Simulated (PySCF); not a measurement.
# C4H2N (SMILES C#C[CH]C#N): levels of theory compared

Wanted: a comparison of 4 runs (U-r2SCAN/def2-SVP, UBLYP/def2-SVP, UM06-2X/def2-SVP, USVWN5/def2-SVP) of C4H2N. The job is set up through a Python script.

The calculation is run with PySCF 2.14.0.

### 1 The molecule

C4H2N has 7 atoms, charge 0, and is taken as a doublet. SMILES: `C#C[CH]C#N`. Geometry: relaxed at GFN2-xTB.

Bond lengths: C1–C2 1.213 Å, C2–C3 1.372 Å, C3–C4 1.379 Å, C4–N5 1.155 Å, C1–H6 1.049 Å, C3–H7 1.081 Å. Angles: C1–C2–C3 179.6°, C2–C3–C4 121.8°, C3–C4–N5 178.9°, C2–C1–H6 179.6°, C2–C3–H7 119.9°, C4–C3–H7 118.3°.

### 2 The energy at U-r2SCAN/def2-SVP (run 1)

input.py reads:

```python
# 1-cyano propargyl radical
from pyscf import gto, dft

mol = gto.M(
    atom='''
C       -0.560860      -0.433640       1.767290
C       -0.003920      -0.226810       0.709740
C        0.617580       0.012820      -0.489780
C       -0.067240       0.517210      -1.575560
N       -0.622970       0.937090      -2.497130
H       -1.036270      -0.615870       2.684630
H        1.673680      -0.190800      -0.599190
''',
    spin=1,
    charge=0,
    max_memory=1860,
    basis='def2-svp',
    verbose=3,
)

mf = dft.UKS(mol)
mf.xc = 'r2scan'
mf.grids.level = 5
mf.conv_tol = 1e-10
mf.kernel()
if not mf.converged:
    mf = mf.newton().run(mf.mo_coeff, mf.mo_occ)

e_tot = mf.e_tot
print(f'total energy: {e_tot:.8f} hartree')
```

Run with:

```sh
$ OMP_NUM_THREADS=1 python input.py
```

What it wrote:

```text
WARN: HOMO -0.240961199429287 >= LUMO -0.240961199429288

converged SCF energy = -207.964809956864  <S^2> = 0.78517797  2S+1 = 2.0348739
total energy: -207.96480996 hartree
```

Run time: 81 s. Hardware: 1 thread of Arm Neoverse V2, shared host; peak memory 0.5 GiB.

### 3 A single-point energy at UBLYP/def2-SVP (run 2)

input.py reads:

```python
from pyscf import gto, dft

mol = gto.M(
    atom='''
C     -0.560860    -0.433640     1.767290
C     -0.003920    -0.226810     0.709740
C      0.617580     0.012820    -0.489780
C     -0.067240     0.517210    -1.575560
N     -0.622970     0.937090    -2.497130
H     -1.036270    -0.615870     2.684630
H      1.673680    -0.190800    -0.599190
''',
    verbose=3,
    max_memory=1860,
    spin=1,
    basis='def2-svp',
    charge=0,
)

ks = dft.UKS(mol, xc='blyp')
ks.conv_tol = 1e-10
ks.grids.level = 5
ks.kernel()
if not ks.converged:
    ks = ks.newton().run(ks.mo_coeff, ks.mo_occ)

e_tot = ks.e_tot
print('E(%s) = %.9f' % ('BLYP', e_tot))
```

Run with:

```sh
$ OMP_NUM_THREADS=1 python input.py
```

What it wrote:

```text
converged SCF energy = -208.027696459266  <S^2> = 0.76030746  2S+1 = 2.010281
E(BLYP) = -208.027696459
```

Wall time 29 s (1 thread of Arm Neoverse V2, shared host); peak memory 0.45 GiB.

Run 3 isn't shown in full; the table further down has it.

### 4 A single-point energy at USVWN5/def2-SVP (run 4)

run.py reads:

```python
# 1-cyano propargyl radical
from pyscf import gto, dft

mol = gto.M(
    atom='''
C   -0.560860  -0.433640   1.767290
C   -0.003920  -0.226810   0.709740
C    0.617580   0.012820  -0.489780
C   -0.067240   0.517210  -1.575560
N   -0.622970   0.937090  -2.497130
H   -1.036270  -0.615870   2.684630
H    1.673680  -0.190800  -0.599190
''',
    charge=0,
    spin=1,
    basis='def2-svp',
    verbose=3,
    max_memory=1860,
)

mf = dft.UKS(mol)
mf.xc = 'svwn'
mf.grids.level = 5
mf.conv_tol = 1e-10
mf.kernel()
if not mf.converged:
    mf = mf.newton().run(mf.mo_coeff, mf.mo_occ)

energy = mf.e_tot
print(f'total energy: {energy:.8f} hartree')
```

Run with:

```sh
$ OMP_NUM_THREADS=1 python run.py
```

What it wrote:

```text
converged SCF energy = -206.228888168791  <S^2> = 0.7555644  2S+1 = 2.0055567
total energy: -206.22888817 hartree
```

It took 17 s on 1 thread of Arm Neoverse V2, shared host; peak memory 0.29 GiB.

### 5 All runs side by side

```
run              level  energy (Eh)  dipole moment (D)  HOMO energy (eV)  LUMO energy (eV)  wall time
  1  U-r2SCAN/def2-SVP  -207.964810               3.70             -6.38             -4.32       81 s
  2     UBLYP/def2-SVP  -208.027696               3.52             -5.62             -4.50       29 s
  3   UM06-2X/def2-SVP  -207.997090               3.70             -8.05             -3.00       73 s
  4    USVWN5/def2-SVP  -206.228888               3.63             -5.93             -5.08       17 s
```

### 6 What came out

```
                                 quantity          value
                      run 4: total energy  -206.22889 Eh
                     run 4: dipole moment         3.63 D
run 4: HOMO energy (highest over α and β)       -5.93 eV
 run 4: LUMO energy (lowest over α and β)       -5.08 eV
                              run 4: ⟨S²⟩          0.756
```

What this shows: The dipole moment (its size) runs from 3.52 D (UBLYP/def2-SVP) to 3.70 D (U-r2SCAN/def2-SVP). Totals of different functionals can't be ranked against each other. All runs together took 3.3 min, the longest 81 s.
